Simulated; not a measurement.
## Molecular dynamics of AlH₅N₂

The input (input.yaml):

```yaml
crystal:
  periodic: [false, false, false]
  atoms:
    - { symbol: Al, position_ang: [-0.002397, 0.035936, -0.060157] }
    - { symbol: H, position_ang: [-0.008916, 0.131821, 1.521881] }
    - { symbol: "N", position_ang: [1.541022, 0.107872, -0.939656] }
    - { symbol: H, position_ang: [1.665607, 0.050765, -1.939764] }
    - { symbol: H, position_ang: [2.436224, 0.217623, -0.4861] }
    - { symbol: "N", position_ang: [-1.538732, -0.14209, -0.937016] }
    - { symbol: H, position_ang: [-2.438038, -0.196121, -0.481412] }
    - { symbol: H, position_ang: [-1.65477, -0.205806, -1.937777] }
basis:
  gaussian: { orbitals: "6-31G*" }
hamiltonian:
  xc: r2scanh
md:
  timestep: 0.25
  n_steps: 150
  ensemble: nve
  temperature: 3000.0
  initial_velocities: maxwell_boltzmann
  seed: 851130
```

Command:

```bash
$ dft run input.yaml --threads 1 --pin off --max-ram 2048MiB --backend cpu --events-out ev --progress --plain --runs-dir out
```

It starts from a relaxed structure.

Output, in part (one step line in 6, the closing report, with atoms numbered from 0):

```
md step     0: t =     0.00 fs  T =  3000.0 K  F+E_penalty+E_count = -9656.72975994 eV  E_kin = 2.326680 eV  conserved = -9654.40307996 eV  (24 SCF iters)
md step     6: t =     1.50 fs  T =  1911.8 K  F+E_penalty+E_count = -9655.87877819 eV  E_kin = 1.482745 eV  conserved = -9654.39603342 eV  (24 SCF iters)
md step    12: t =     3.00 fs  T =  1207.7 K  F+E_penalty+E_count = -9655.33271617 eV  E_kin = 0.936658 eV  conserved = -9654.39605815 eV  (25 SCF iters)
md step    18: t =     4.50 fs  T =  1378.4 K  F+E_penalty+E_count = -9655.46536835 eV  E_kin = 1.068995 eV  conserved = -9654.39637330 eV  (24 SCF iters)
md step    24: t =     6.00 fs  T =  1996.7 K  F+E_penalty+E_count = -9655.94619206 eV  E_kin = 1.548537 eV  conserved = -9654.39765481 eV  (24 SCF iters)
md step    30: t =     7.50 fs  T =  1940.4 K  F+E_penalty+E_count = -9655.90694801 eV  E_kin = 1.504922 eV  conserved = -9654.40202623 eV  (24 SCF iters)
md step    36: t =     9.00 fs  T =  1368.0 K  F+E_penalty+E_count = -9655.45676782 eV  E_kin = 1.060954 eV  conserved = -9654.39581371 eV  (24 SCF iters)
md step    42: t =    10.50 fs  T =  1998.6 K  F+E_penalty+E_count = -9655.95024353 eV  E_kin = 1.550035 eV  conserved = -9654.40020845 eV  (24 SCF iters)
md step    48: t =    12.00 fs  T =  1105.3 K  F+E_penalty+E_count = -9655.25339094 eV  E_kin = 0.857221 eV  conserved = -9654.39617026 eV  (25 SCF iters)
md step    54: t =    13.50 fs  T =   719.3 K  F+E_penalty+E_count = -9654.95436125 eV  E_kin = 0.557856 eV  conserved = -9654.39650559 eV  (25 SCF iters)
md step    60: t =    15.00 fs  T =   779.0 K  F+E_penalty+E_count = -9654.99972303 eV  E_kin = 0.604185 eV  conserved = -9654.39553826 eV  (24 SCF iters)
md step    66: t =    16.50 fs  T =  1699.2 K  F+E_penalty+E_count = -9655.71541610 eV  E_kin = 1.317824 eV  conserved = -9654.39759229 eV  (24 SCF iters)
md step    72: t =    18.00 fs  T =  1953.2 K  F+E_penalty+E_count = -9655.91787047 eV  E_kin = 1.514851 eV  conserved = -9654.40301974 eV  (24 SCF iters)
md step    78: t =    19.50 fs  T =  1018.7 K  F+E_penalty+E_count = -9655.18451596 eV  E_kin = 0.790035 eV  conserved = -9654.39448101 eV  (24 SCF iters)
md step    84: t =    21.00 fs  T =  1888.2 K  F+E_penalty+E_count = -9655.86457117 eV  E_kin = 1.464383 eV  conserved = -9654.40018816 eV  (24 SCF iters)
md step    90: t =    22.50 fs  T =  1316.0 K  F+E_penalty+E_count = -9655.41792016 eV  E_kin = 1.020648 eV  conserved = -9654.39727195 eV  (24 SCF iters)
md step    96: t =    24.00 fs  T =   544.7 K  F+E_penalty+E_count = -9654.81814568 eV  E_kin = 0.422448 eV  conserved = -9654.39569725 eV  (25 SCF iters)
md step   102: t =    25.50 fs  T =   595.9 K  F+E_penalty+E_count = -9654.85746913 eV  E_kin = 0.462127 eV  conserved = -9654.39534184 eV  (25 SCF iters)
md step   108: t =    27.00 fs  T =  1643.9 K  F+E_penalty+E_count = -9655.67282322 eV  E_kin = 1.274918 eV  conserved = -9654.39790550 eV  (24 SCF iters)
md step   114: t =    28.50 fs  T =  1845.4 K  F+E_penalty+E_count = -9655.83383087 eV  E_kin = 1.431197 eV  conserved = -9654.40263391 eV  (24 SCF iters)
md step   120: t =    30.00 fs  T =   801.5 K  F+E_penalty+E_count = -9655.01479380 eV  E_kin = 0.621585 eV  conserved = -9654.39320897 eV  (24 SCF iters)
md step   126: t =    31.50 fs  T =  1850.2 K  F+E_penalty+E_count = -9655.83604619 eV  E_kin = 1.434961 eV  conserved = -9654.40108482 eV  (25 SCF iters)
md step   132: t =    33.00 fs  T =  1184.0 K  F+E_penalty+E_count = -9655.31515869 eV  E_kin = 0.918244 eV  conserved = -9654.39691502 eV  (25 SCF iters)
md step   138: t =    34.50 fs  T =   435.5 K  F+E_penalty+E_count = -9654.73306540 eV  E_kin = 0.337751 eV  conserved = -9654.39531448 eV  (26 SCF iters)
md step   144: t =    36.00 fs  T =   781.2 K  F+E_penalty+E_count = -9655.00140681 eV  E_kin = 0.605855 eV  conserved = -9654.39555223 eV  (25 SCF iters)
md step   150: t =    37.50 fs  T =  1999.1 K  F+E_penalty+E_count = -9655.94897875 eV  E_kin = 1.550404 eV  conserved = -9654.39857434 eV  (25 SCF iters)
Total energy: -9655.94899060 eV, -354.8495803673 hartree
Atom 0 at     0.002850     0.031005     0.022453 Å, force    -0.706321     0.361692    -0.784236 eV/Å
Atom 1 at    -0.132890     0.191988     1.605948 Å, force     0.303360    -0.096321    -0.218034 eV/Å
Atom 2 at     1.519226     0.162079    -0.997539 Å, force     2.746240    -2.380012    -0.228031 eV/Å
Atom 3 at     1.479500     0.418291    -1.989892 Å, force    -0.400577    -0.005794     0.498130 eV/Å
Atom 4 at     2.449401    -0.490560    -0.974994 Å, force    -3.085952     2.172293     0.469754 eV/Å
Atom 5 at    -1.540939    -0.177980    -0.962707 Å, force     1.097035    -0.003386    -0.482511 eV/Å
Atom 6 at    -2.403205     0.339065    -1.166867 Å, force     0.621513    -0.336473     0.497408 eV/Å
Atom 7 at    -1.199605    -0.583046    -1.847303 Å, force    -0.575298     0.288001     0.247521 eV/Å
Dipole moment:     0.122549    -0.077496    -0.416918 e Å
```

The run went to its last step. The conserved energy stayed within 1.5 meV per atom of its start (net change 0.56 meV per atom), so the integration is sound. A run of 0.037 ps of so small a system gives no equilibrium averages.

The same pairs are bonded in the first frame and the last. Pairs count as bonded within 1.25 times the sum of covalent radii (0.12 Å more for H–H).

Last frame:

```xyz
8
Properties=species:S:1:pos:R:3
Al 0.003 0.031 0.022
H -0.133 0.192 1.606
N 1.519 0.162 -0.998
H 1.480 0.418 -1.990
H 2.449 -0.491 -0.975
N -1.541 -0.178 -0.963
H -2.403 0.339 -1.167
H -1.200 -0.583 -1.847
```

The run took 5.1 min on 1 thread of AMD EPYC 7R43 64-Core Processor (Zen 3) (shared host), peak memory 0.14 GiB.
